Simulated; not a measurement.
The pair A = NH3 (SMILES N) (first 4 atoms), B = NH3 (SMILES N); geometry from B3LYP-D3(BJ)/def2-TZVP.
(charge 0, multiplicity 1):
```json
[
 {"atom": "N", "x (Å)": "-0.2029", "y (Å)": "-0.0362", "z (Å)": "0.2507"},
 {"atom": "H", "x (Å)": "0.0198", "y (Å)": "0.1317", "z (Å)": "1.2308"},
 {"atom": "H", "x (Å)": "0.6132", "y (Å)": "-0.4550", "z (Å)": "-0.1813"},
 {"atom": "H", "x (Å)": "-0.3397", "y (Å)": "0.8660", "z (Å)": "-0.1911"},
 {"atom": "N", "x (Å)": "-0.0804", "y (Å)": "0.0749", "z (Å)": "3.4659"},
 {"atom": "H", "x (Å)": "-0.9030", "y (Å)": "-0.5153", "z (Å)": "3.4090"},
 {"atom": "H", "x (Å)": "0.6192", "y (Å)": "-0.4267", "z (Å)": "4.0009"},
 {"atom": "H", "x (Å)": "-0.3335", "y (Å)": "0.9020", "z (Å)": "3.9942"}
]
```

Frozen-core correlation. MP2 and its Hartree–Fock in aug-cc-pVQZ are density fitted.

The values were computed with Gaussian orbitals. Values without a source in brackets are computed.

The counterpoise-corrected interaction energy is E(AB) − E(A in the pair's basis) − E(B in the pair's basis). Total energies (hartree):

| level | AB | A in the pair's basis | B in the pair's basis |
|---|---|---|---|
| HF/aug-cc-pVTZ | -112.4426728 | -56.2200966 | -56.2202713 |
| MP2/aug-cc-pVTZ | -112.9262295 | -56.4606815 | -56.4607654 |
| HF/aug-cc-pVQZ | -112.4499294 | -56.2237113 | -56.2238962 |
| MP2/aug-cc-pVQZ | -112.9604108 | -56.4776753 | -56.4777860 |
| CCSD(T)/aug-cc-pVTZ | -112.9662128 | -56.4806965 | -56.4807463 |

Question: Work out the counterpoise-corrected interaction energy at the basis-set limit: extrapolate the MP2 correlation part as X⁻³, take Hartree–Fock from the larger set, and add the CCSD(T) − MP2 difference of aug-cc-pVTZ.

Answer: 
1. Differences (1 hartree = 627.509 kcal/mol): HF/aug-cc-pVTZ -1.446; MP2/aug-cc-pVTZ -3.001; HF/aug-cc-pVQZ -1.457; MP2/aug-cc-pVQZ -3.106; CCSD(T)/aug-cc-pVTZ -2.993.
2. Correlation parts, MP2 less HF: -1.555 in aug-cc-pVTZ (X = 3), -1.649 in aug-cc-pVQZ (X = 4).
3. Limit (4³·(-1.649) − 3³·(-1.555))/(4³ − 3³) = -1.717; with HF/aug-cc-pVQZ it gives -3.174.
4. CCSD(T) less MP2 in aug-cc-pVTZ: 0.008.
Result: -3.17 kcal/mol, against -3.00 at MP2/aug-cc-pVTZ. It is an estimate of this method's limit, not of the exact value.
